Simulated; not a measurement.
**BH2SO (SMILES O[B]S): UHF/aug-cc-pVDZ**

What is the vertical doublet–quartet gap of BH2SO at UHF/aug-cc-pVDZ? 

Program for the calculation: unnamed code.

52 further runs of the same task are left out: 52 set aside as unsound or not needed. Runs told in other sessions of the task aren't counted.

## Step 1: Starting point

The species is BH2SO (5 atoms), meant as a doublet with charge 0. SMILES: `O[B]S`. The shape is that of a PBE0-D4/def2-TZVP optimisation. This is a higher conformer, about 7 kJ/mol above the lowest found by a separate search.

Bond lengths: O1–B2 1.334 Å, B2–S3 1.785 Å, O1–H4 0.966 Å, S3–H5 1.356 Å. Angles: O1–B2–S3 132.0°, B2–O1–H4 116.7°, B2–S3–H5 99.8°.

## Step 2: A single-point energy at UHF/aug-cc-pVDZ

run.yaml

```yaml
crystal:
  periodic: [false, false, false]
  atoms:
    - symbol: O
      position_ang: [-1.294700, -0.054700, -0.435600]
    - symbol: B
      position_ang: [-0.454300, 0.825600, 0.109700]
    - symbol: S
      position_ang: [1.253800, 0.694200, 0.611100]
    - symbol: H
      position_ang: [-0.947100, -0.940000, -0.604700]
    - symbol: H
      position_ang: [1.492100, -0.598600, 0.278200]
basis:
  gaussian:
    orbitals: aug-cc-pVDZ
magnetization:
  spin_polarized: true
  initial_magnetization: 1
hamiltonian:
  xc: hf
accuracy: high
output: {orbitals: {seedname: orbitals}}
```

Launch:

```
dft run run.yaml --threads 1 --pin off --max-ram 2610MiB --events-out events.jsonl --progress --plain --runs-dir runs
```

Output:

```text
Warning: RAYON_NUM_THREADS=1 ignored (pool sized by the plan → 1); use --threads N
Functional definition: HF
  name "HF"
  exchange = exact_x
  correlation = 0
1789 factors; integrals over basis functions are off by at most 3.5e-9 eV
mean field evaluation 1: about -13555.6354 eV, gradient 2.4e1 eV
mean field evaluation 2: about -13555.6372 eV, gradient 2.4e1 eV
mean field evaluation 4: about -13558.6827 eV, gradient 3.0e0 eV
mean field evaluation 8: about -13558.8337 eV, gradient 1.8e-1 eV
mean field -13558.83446017 eV, -498.2779759030 hartree, gradient 2.6e-8 eV, S^2 0.755487; 0 other end points of the search recorded, 0 dependent functions left out
reference -13558.83446017 eV, -498.2779759030 hartree; 16, 15 occupied and 75, 76 virtual orbitals, 1789 factors
Total energy: -13558.83446017 eV, -498.2779759030 hartree
```

Wall time 2.6 s (1 thread of Arm Neoverse V2, shared host); peak memory 0.27 GiB.

## Step 3: The quartet at the same level

molecule.yaml

```yaml
crystal:
  periodic: [false, false, false]
  atoms:
    - {symbol: O, position_ang: [-1.294700, -0.054700, -0.435600]}
    - {symbol: B, position_ang: [-0.454300, 0.825600, 0.109700]}
    - {symbol: S, position_ang: [1.253800, 0.694200, 0.611100]}
    - {symbol: H, position_ang: [-0.947100, -0.940000, -0.604700]}
    - {symbol: H, position_ang: [1.492100, -0.598600, 0.278200]}
basis:
  gaussian:
    orbitals: aug-cc-pVDZ
magnetization:
  spin_polarized: true
  initial_magnetization: 3
hamiltonian:
  xc: hf
accuracy: high
output:
  orbitals: {seedname: orbitals}
```

Launch:

```
dft run molecule.yaml --threads 1 --pin off --max-ram 2610MiB --events-out events.jsonl --progress --plain --runs-dir runs
```

Output, cut to the lines that bear on the results:

```text
Warning: RAYON_NUM_THREADS=1 ignored (pool sized by the plan → 1); use --threads N
Functional definition: HF
  name "HF"
[...]
1789 factors; integrals over basis functions are off by at most 3.5e-9 eV
[...]
mean field -13553.52625059 eV, -498.0829027993 hartree, gradient 2.9e-8 eV, S^2 3.769711; 4 other end points of the search recorded, 0 dependent functions left out
reference -13553.52625059 eV, -498.0829027993 hartree; 17, 14 occupied and 74, 77 virtual orbitals, 1789 factors
Total energy: -13553.52625059 eV, -498.0829027993 hartree
```

Wall time 9.9 s (1 thread of Arm Neoverse V2, shared host); peak memory 0.27 GiB.

## Step 4: Results

At UHF/aug-cc-pVDZ:

| quantity | value |
| --- | --- |
| doublet: total energy | -498.27798 Eh |
| doublet: HOMO energy (highest over α and β) | -9.36 eV |
| doublet: LUMO energy (lowest over α and β) | 0.64 eV |
| doublet: ⟨S²⟩ | 0.755 |
| quartet: total energy | -498.08290 Eh |
| quartet: HOMO energy (highest over α and β) | -5.21 eV |
| quartet: LUMO energy (lowest over α and β) | -1.64 eV |
| quartet: ⟨S²⟩ | 3.770 |
| vertical energy of the quartet above the doublet | 5.308 eV |

**Reading.** At this shape the quartet lies 5.31 eV (512 kJ/mol) above the doublet.
